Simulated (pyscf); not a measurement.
This saddle point was located with ωB97X-D3(BJ)/def2-SVP in PySCF.

```
O
H 1 1.3724
C 2 1.2876 1 140.05
H 3 1.0951 2 108.95 1 108.88
H 3 1.0952 4 116.73 2 -124.14
C 3 1.4184 4 117.82 5 -148.47
C 6 1.4950 3 120.78 4 -8.62
H 7 1.0973 6 111.32 3 -152.26
H 7 1.0974 8 109.68 6 -123.18
H 7 1.1052 8 108.90 9 -118.63
C 6 1.4973 3 119.94 4 157.68
H 11 1.0993 6 111.94 3 152.09
H 11 1.0999 12 109.65 6 124.35
H 11 1.1048 12 108.56 13 117.73
Sn 1 1.9225 2 128.17 3 105.82
O 15 1.9750 1 116.18 2 110.74
H 16 0.9654 15 111.25 1 31.76
O 15 1.9776 1 114.14 2 -9.42
H 18 0.9653 15 111.31 1 111.32
O 15 1.9790 1 105.88 2 -124.48
H 20 0.9652 15 111.40 1 164.36
```
Charge 0, spin multiplicity 1.

Surface: singlet, charge 0. Lowest wavenumbers (cm⁻¹): 1596i, 37, 55, 74, 121.

### Question
What reaction is this the transition state of?

### Answer
H₃C–C(CH₃)(CH₃)–O–Sn(OH)(OH)–OH (SMILES CC(C)(C)[O][Sn]([OH])([OH])[OH]) <-> HO–Sn(OH)(OH)–OH (SMILES [OH][Sn]([OH])([OH])[OH]) + H₂C=C(CH₃)–CH₃ (SMILES C=C(C)C), an elimination read from left to right: C–O, C–H broken and H–O formed. At ωB97M-D3(BJ)/def2-TZVP it lies +59.0 kcal/mol from the left side and +41.8 kcal/mol from the right (each side as separated species at their lowest minima found). On the product side the descent ends in a bound adduct (not fully relaxed), 8.7 kcal/mol under the separated species and 49.6 kcal/mol under the saddle at ωB97X-D3(BJ)/def2-TZVP. At ωB97X-D3(BJ) the barrier from the zero used here is 62.1 kcal/mol. This is the saddle that the search found; another between the same sides may lie lower. Elements past Kr carry the def2 core potentials, without spin-orbit coupling.
